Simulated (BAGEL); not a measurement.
**[SF3]+ (SMILES F[S+](F)F): a chain of runs**

We compute a single-point energy (HF/def2-SV(P)), then a single-point energy (NEVPT2(2,2)/def2-SV(P)), then the energy (CASPT2(2,2)/def2-SV(P)) of [SF3]+. 

Program for the calculation: BAGEL 1.2.2.

2 further runs of the same task are left out: 1 that didn't finish, 1 set aside as unsound or not needed.

**1. The system as given**

[SF3]+: 4 atoms, total charge +1, spin state singlet. As SMILES, `F[S+](F)F`. The F1–S2 distance was set to 3.456 Å, away from the relaxed value. At this shape a bond of the SMILES string is far longer than usual.

Bond lengths: S2–F3 1.503 Å, S2–F4 1.503 Å. Angles: F3–S2–F4 99.6°.

**2. A single-point energy at HF/def2-SV(P) (density fitting with svp-jkfit) (run 1)**

Input file job.json:

```json
{ "bagel" : [

{
  "title" : "molecule",
  "basis" : "def2-sv_p_.json",
  "df_basis" : "svp-jkfit",
  "angstrom" : true,
  "geometry" : [
    { "atom" : "F", "xyz" : [       0.870349,       0.515502,       3.078142 ] },
    { "atom" : "S", "xyz" : [       0.432770,      -0.058560,      -0.301740 ] },
    { "atom" : "F", "xyz" : [      -0.545420,      -1.197460,      -0.238600 ] },
    { "atom" : "F", "xyz" : [      -0.510370,       1.064990,      -0.627420 ] }
  ]
},

{ "title" : "hf", "charge" : 1 },

{ "title" : "print", "file" : "orbitals.molden", "orbitals" : true }

]}
```

The basis set def2-SV(P) is read from a file made from the Basis Set Exchange's data (not shown).

Started as:

```
$ BAGEL_NUM_THREADS=1 BAGEL job.json > job.out
```

Output:

```text
* using 1 threads per process

  ===============================================================
  ===============================================================

  *** Geometry ***

  { "atom" : "F", "xyz" : [      1.644721,      0.974158,      5.816845 ] },
  { "atom" : "S", "xyz" : [      0.817817,     -0.110662,     -0.570206 ] },
  { "atom" : "F", "xyz" : [     -1.030694,     -2.262871,     -0.450889 ] },
  { "atom" : "F", "xyz" : [     -0.964460,      2.012539,     -1.185652 ] },

  Number of auxiliary basis functions:      359

  Since a DF basis is specified, we compute 2- and 3-index integrals:
    o Being stored without compression. Storage requirement is 0.010 GB

  Number of basis functions:       60
  Number of electrons      :       43

    * METHOD: MOLECULE                             0.09

  *** RHF ***

  === Nuclear Repulsion ===
   163.6136092059

      * DIIS with orbital gradients will be used.

  === RHF iteration (def2-sv_p_.json) ===
      0       -694.09600485          0.03546695           0.02
      1       -681.95577672          0.06114245           0.02
      2       -693.93084372          0.03614649           0.02
      3       -694.08354031          0.03107122           0.02
      4       -694.58859036          0.01830928           0.02
      5       -694.51576594          0.01955207           0.02
      6       -694.68288370          0.00884054           0.02
      7       -694.63393895          0.01429685           0.02
      8       -694.63935723          0.01393643           0.02
      9       -694.63780459          0.01424852           0.02
     10       -694.66790567          0.01137640           0.02
     11       -694.71805933          0.00177584           0.02
     12       -694.71916924          0.00071145           0.02
     13       -694.71936997          0.00007815           0.02
     14       -694.71937808          0.00005978           0.02
     15       -694.71938602          0.00005340           0.02
     16       -694.71939418          0.00005104           0.02
     17       -694.71941570          0.00004611           0.02
     18       -694.71946003          0.00004329           0.02
     19       -694.71946854          0.00003569           0.02
     20       -694.71949017          0.00005676           0.02
     21       -694.71949584          0.00001817           0.02
     22       -694.71949921          0.00001536           0.02
     23       -694.71949940          0.00000538           0.02
     24       -694.71949941          0.00000332           0.02
     25       -694.71949941          0.00000059           0.02
     26       -694.71949941          0.00000047           0.02
     27       -694.71949942          0.00000037           0.02
     28       -694.71949942          0.00000031           0.02
     29       -694.71949942          0.00000028           0.02
     30       -694.71949942          0.00000028           0.02
     31       -694.71949942          0.00000019           0.02
     32       -694.71949942          0.00000006           0.02
     33       -694.71949942          0.00000004           0.02
     34       -694.71949942          0.00000002           0.02
     35       -694.71949942          0.00000001           0.02
     36       -694.71949942          0.00000000           0.02
    * SCF iteration converged.

    * Permanent dipole moment:
           (   -0.790758,     0.121642,     0.636510) a.u.

    * METHOD: HF                                   0.93

    * METHOD: PRINT                                0.01

  ===============================================================
```

It took 1.1 s on 1 thread of Arm Neoverse V1, shared host; peak memory 0.14 GiB.

**3. The energy at NEVPT2(2,2)/def2-SV(P) (density fitting with svp-jkfit) (run 2)**

Edit job.json of step 2 so:

```diff
@@ -6,3 +6,3 @@
   "df_basis" : "svp-jkfit",
-  "angstrom" : true,
+  "angstrom" : "true",
   "geometry" : [
@@ -15,5 +15,24 @@
 
-{ "title" : "hf", "charge" : 1 },
+{
+  "title" : "hf",
+  "charge" : 1
+},
 
-{ "title" : "print", "file" : "orbitals.molden", "orbitals" : true }
+{
+  "title" : "nevpt2",
+  "nstate" : 1,
+  "nact" : 2,
+  "nclosed" : 20,
+  "charge" : 1,
+  "active" : [21, 22],
+  "maxiter" : 200,
+  "natocc" : "true",
+  "ncore" : 8
+},
+
+{
+  "title" : "print",
+  "file" : "orbitals.molden",
+  "orbitals" : "true"
+}
```

The basis set def2-SV(P) is read from a file made from the Basis Set Exchange's data (not shown).

Started as:

```
$ BAGEL_NUM_THREADS=1 BAGEL job.json > job.out
```

Output:

```text
* using 1 threads per process

  ===============================================================
  ===============================================================

  *** Geometry ***

  { "atom" : "F", "xyz" : [      1.644721,      0.974158,      5.816845 ] },
  { "atom" : "S", "xyz" : [      0.817817,     -0.110662,     -0.570206 ] },
  { "atom" : "F", "xyz" : [     -1.030694,     -2.262871,     -0.450889 ] },
  { "atom" : "F", "xyz" : [     -0.964460,      2.012539,     -1.185652 ] },

  Number of auxiliary basis functions:      359

  Since a DF basis is specified, we compute 2- and 3-index integrals:
    o Being stored without compression. Storage requirement is 0.010 GB

  Number of basis functions:       60
  Number of electrons      :       43

    * METHOD: MOLECULE                             0.09

  *** RHF ***

  === Nuclear Repulsion ===
   163.6136092059

      * DIIS with orbital gradients will be used.

  === RHF iteration (def2-sv_p_.json) ===
      0       -694.09600485          0.03546695           0.03
      1       -681.95577672          0.06114245           0.02
      2       -693.93084372          0.03614649           0.02
      3       -694.08354031          0.03107122           0.02
      4       -694.58859036          0.01830928           0.02
      5       -694.51576594          0.01955207           0.02
[... 29 lines of this table left out ...]
     35       -694.71949942          0.00000001           0.02
     36       -694.71949942          0.00000000           0.02
    * SCF iteration converged.

    * Permanent dipole moment:
           (   -0.790758,     0.121642,     0.636510) a.u.

    * METHOD: HF                                   0.93

    * freezing 8 orbitals
  ---------------------------
      CASSCF calculation
  ---------------------------

    ==== Active orbitals : =====
         Orbital 21
         Orbital 22
    ============================

    * nstate   :      1
    * nclosed  :     20
    * nact     :      2
    * nvirt    :     38
  === CASSCF iteration (def2-sv_p_.json) ===

    * Using the second-order algorithm

      0  0      -694.93918617     1.02e-02      0.01

      1  0      -694.95668655     2.69e-04      0.16

      2  0      -694.95669630     1.60e-05      0.16

[... 5 lines of this table left out ...]

      6  0      -694.95669633     2.91e-09      0.09

    * Second-order optimization converged. *

     guess   0:   closed 1.                   open ..

  === FCI iteration ===

      0  0      -694.70086173     1.39e-01      0.00
      1  0      -694.95401889     1.91e-02      0.00
      2  0 *    -694.95669633     1.03e-15      0.00

     * ci vector, state   0, <S^2> = 0.0000
       2.     0.7352064288
       .2    -0.6778432761

  === DF-NEVPT2 calculation ===

    * 3-index integral transformation done
    * assembly done

      NEVPT2 correlation energy:   -0.6362169209      0.07

          (+0)     -0.5142761202
          (+0)'    -0.0183079982
          (+1)     -0.0399412776
          (+1)'    -0.0000000000
          (+2)     -0.0000349312
          (-1)     -0.0636379740
          (-1)'     0.0000000000
          (-2)     -0.0000186197

      NEVPT2 total energy:       -695.5929132557

    * METHOD: NEVPT2                               1.02

    * METHOD: PRINT                                0.01

  ===============================================================
```

It took 2.2 s on 1 thread of Arm Neoverse V1, shared host; peak memory 0.14 GiB.

**4. The energy at CASPT2(2,2)/def2-SV(P) (density fitting with svp-jkfit) (run 3)**

Input file job.json:

```json
{ "bagel": [

{
  "title": "molecule",
  "basis": "def2-sv_p_.json",
  "df_basis": "svp-jkfit",
  "angstrom": true,
  "geometry": [
    { "atom": "F", "xyz": [    0.870349,    0.515502,    3.078142 ] },
    { "atom": "S", "xyz": [    0.432770,   -0.058560,   -0.301740 ] },
    { "atom": "F", "xyz": [   -0.545420,   -1.197460,   -0.238600 ] },
    { "atom": "F", "xyz": [   -0.510370,    1.064990,   -0.627420 ] }
  ]
},
{ "title": "hf", "charge": 1 },
{ "title": "casscf", "nstate": 1, "nact": 2, "nclosed": 20, "charge": 1, "active": [21, 22], "maxiter": 200, "natocc": true },
{ "title": "print", "file": "orbitals.molden", "orbitals": true },
{ "title": "smith", "method": "caspt2", "ms": true, "xms": true, "sssr": true, "shift": 0.2, "shift_imag": true, "ncore": 8 }

]}
```

The basis set def2-SV(P) is read from a file made from the Basis Set Exchange's data (not shown).

Started as:

```
$ BAGEL_NUM_THREADS=1 BAGEL job.json > job.out
```

Output:

```text
* using 1 threads per process

  ===============================================================
  ===============================================================

  *** Geometry ***

  { "atom" : "F", "xyz" : [      1.644721,      0.974158,      5.816845 ] },
  { "atom" : "S", "xyz" : [      0.817817,     -0.110662,     -0.570206 ] },
  { "atom" : "F", "xyz" : [     -1.030694,     -2.262871,     -0.450889 ] },
  { "atom" : "F", "xyz" : [     -0.964460,      2.012539,     -1.185652 ] },

  Number of auxiliary basis functions:      359

  Since a DF basis is specified, we compute 2- and 3-index integrals:
    o Being stored without compression. Storage requirement is 0.010 GB

  Number of basis functions:       60
  Number of electrons      :       43

    * METHOD: MOLECULE                             0.09

  *** RHF ***

  === Nuclear Repulsion ===
   163.6136092059

      * DIIS with orbital gradients will be used.

[... 6 lines left out ...]
    * SCF iteration converged.
[... 1 line left out ...]
    * Permanent dipole moment:
[... 27 lines left out ...]
    * Second-order optimization converged. *
[... 9 lines left out ...]
     * ci vector, state   0, <S^2> = 0.0000
[... 16 lines left out ...]
    * Zeroth order energy : state  0       -1.0607103301

    * CASPT2 iteration is performed using orthogonal basis

      -------------------------------------------  CASPT2 iteration  ---------------------------------------------------
       #      aibj      arbs      arbi      airj      risj      airs      arst      rist         Etot      error   time
      ------------------------------------------------------------------------------------------------------------------

       0  -0.51308  -0.00002  -0.06909  -0.04381  -0.00006  -0.01800  -0.00000   0.00000   -0.6440563  0.0006971   0.04
       1  -0.51308  -0.00002  -0.06913  -0.04382  -0.00006  -0.01805  -0.00000   0.00000   -0.6441659  0.0000348   0.03
       2  -0.51308  -0.00002  -0.06913  -0.04382  -0.00006  -0.01805  -0.00000  -0.00000   -0.6441663  0.0000022   0.03
       3  -0.51308  -0.00002  -0.06913  -0.04382  -0.00006  -0.01805  -0.00000  -0.00000   -0.6441663  0.0000003   0.03

      ------------------------------------------------------------------------------------------------------------------

    * CASPT2 energy : state  0     -695.6028891572
        w/o shift correction       -695.6008626765
        reference weight              0.8630446089

    * METHOD: SMITH                                0.23

  ===============================================================
```

It took 2.3 s on 1 thread of Arm Neoverse V1, shared host; peak memory 0.14 GiB.

**5. Outcome**

```
                                   quantity          value
         run 1, HF/def2-SV(P): total energy  -694.71950 Eh
          run 1, HF/def2-SV(P): HOMO energy      -17.28 eV
          run 1, HF/def2-SV(P): LUMO energy      -12.21 eV
        run 1, HF/def2-SV(P): HOMO–LUMO gap        5.07 eV
run 2, NEVPT2(2,2)/def2-SV(P): total energy  -695.59291 Eh
run 3, CASPT2(2,2)/def2-SV(P): total energy  -695.60289 Eh
```
